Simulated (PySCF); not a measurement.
Bond stretch in SMILES FC(F)F. The C2–H5 bond (C2 also carries F, F, F; H5 carries nothing else) is stretched with both fragments frozen at the PBE0/def2-TZVP optimised geometry.

Levels: UKS-PBE0 = unrestricted PBE0/def2-TZVP (PySCF 2.14.0); RKS-PBE0 = restricted PBE0/def2-TZVP (PySCF); RHF/def2-TZVP (PySCF).

Magnitude of the dipole moment (D; its direction can reverse along the curve, and a method can change to another solution) and Mulliken charge of the fragment that holds C2:

```json
[
 {"R / Å": "0.81", "μ UKS-PBE0": "1.61", "q UKS-PBE0": "-0.06", "μ RKS-PBE0": "1.61", "q RKS-PBE0": "-0.06", "μ RHF": "1.85", "q RHF": "-0.05"},
 {"R / Å": "0.87", "μ UKS-PBE0": "1.61", "q UKS-PBE0": "-0.07", "μ RKS-PBE0": "1.61", "q RKS-PBE0": "-0.07", "μ RHF": "1.86", "q RHF": "-0.06"},
 {"R / Å": "0.94", "μ UKS-PBE0": "1.60", "q UKS-PBE0": "-0.08", "μ RKS-PBE0": "1.60", "q RKS-PBE0": "-0.08", "μ RHF": "1.85", "q RHF": "-0.07"},
 {"R / Å": "0.98", "μ UKS-PBE0": "1.59", "q UKS-PBE0": "-0.08", "μ RKS-PBE0": "1.59", "q RKS-PBE0": "-0.08", "μ RHF": "1.84", "q RHF": "-0.07"},
 {"R / Å": "1.03", "μ UKS-PBE0": "1.58", "q UKS-PBE0": "-0.08", "μ RKS-PBE0": "1.58", "q RKS-PBE0": "-0.08", "μ RHF": "1.83", "q RHF": "-0.08"},
 {"R / Å": "1.07", "μ UKS-PBE0": "1.56", "q UKS-PBE0": "-0.08", "μ RKS-PBE0": "1.56", "q RKS-PBE0": "-0.08", "μ RHF": "1.82", "q RHF": "-0.09"},
 {"R / Å": "1.09", "μ UKS-PBE0": "1.55", "q UKS-PBE0": "-0.08", "μ RKS-PBE0": "1.55", "q RKS-PBE0": "-0.08", "μ RHF": "1.81", "q RHF": "-0.09"},
 {"R / Å": "1.13", "μ UKS-PBE0": "1.53", "q UKS-PBE0": "-0.08", "μ RKS-PBE0": "1.53", "q RKS-PBE0": "-0.08", "μ RHF": "1.79", "q RHF": "-0.09"},
 {"R / Å": "1.17", "μ UKS-PBE0": "1.51", "q UKS-PBE0": "-0.09", "μ RKS-PBE0": "1.51", "q RKS-PBE0": "-0.09", "μ RHF": "1.78", "q RHF": "-0.10"},
 {"R / Å": "1.19", "μ UKS-PBE0": "1.50", "q UKS-PBE0": "-0.09", "μ RKS-PBE0": "1.50", "q RKS-PBE0": "-0.09", "μ RHF": "1.76", "q RHF": "-0.10"},
 {"R / Å": "1.28", "μ UKS-PBE0": "1.43", "q UKS-PBE0": "-0.09", "μ RKS-PBE0": "1.43", "q RKS-PBE0": "-0.09", "μ RHF": "1.71", "q RHF": "-0.11"},
 {"R / Å": "1.34", "μ UKS-PBE0": "1.38", "q UKS-PBE0": "-0.09", "μ RKS-PBE0": "1.38", "q RKS-PBE0": "-0.09", "μ RHF": "1.67", "q RHF": "-0.12"},
 {"R / Å": "1.46", "μ UKS-PBE0": "1.26", "q UKS-PBE0": "-0.09", "μ RKS-PBE0": "1.26", "q RKS-PBE0": "-0.09", "μ RHF": "1.57", "q RHF": "-0.12"},
 {"R / Å": "1.65", "μ UKS-PBE0": "1.05", "q UKS-PBE0": "-0.08", "μ RKS-PBE0": "1.05", "q RKS-PBE0": "-0.08", "μ RHF": "1.39", "q RHF": "-0.11"},
 {"R / Å": "1.81", "μ UKS-PBE0": "0.85", "q UKS-PBE0": "-0.06", "μ RKS-PBE0": "0.85", "q RKS-PBE0": "-0.06", "μ RHF": "1.22", "q RHF": "-0.10"},
 {"R / Å": "1.96", "μ UKS-PBE0": "0.67", "q UKS-PBE0": "-0.05", "μ RKS-PBE0": "0.67", "q RKS-PBE0": "-0.05", "μ RHF": "1.06", "q RHF": "-0.09"},
 {"R / Å": "2.18", "μ UKS-PBE0": "0.63", "q UKS-PBE0": "-0.04", "μ RKS-PBE0": "0.42", "q RKS-PBE0": "-0.03", "μ RHF": "0.81", "q RHF": "-0.07"},
 {"R / Å": "2.40", "μ UKS-PBE0": "0.62", "q UKS-PBE0": "-0.03", "μ RKS-PBE0": "0.20", "q RKS-PBE0": "-0.01", "μ RHF": "0.58", "q RHF": "-0.04"},
 {"R / Å": "2.70", "μ UKS-PBE0": "0.60", "q UKS-PBE0": "-0.02", "μ RKS-PBE0": "0.05", "q RKS-PBE0": "0.01", "μ RHF": "0.29", "q RHF": "-0.02"},
 {"R / Å": "2.97", "μ UKS-PBE0": "0.57", "q UKS-PBE0": "-0.01", "μ RKS-PBE0": "0.22", "q RKS-PBE0": "0.02", "μ RHF": "0.07", "q RHF": "0.00"},
 {"R / Å": "3.24", "μ UKS-PBE0": "0.55", "q UKS-PBE0": "0.00", "μ RKS-PBE0": "0.36", "q RKS-PBE0": "0.03", "μ RHF": "0.11", "q RHF": "0.02"}
]
```

The unrestricted determinant behind UKS-PBE0 is spin-contaminated at 2.18 to 3.24 Å (<S²> up to 1.0, against 0.00 for a pure singlet). The restricted form behind RKS-PBE0, RHF keeps the bonding electrons paired and can't separate into open-shell fragments.
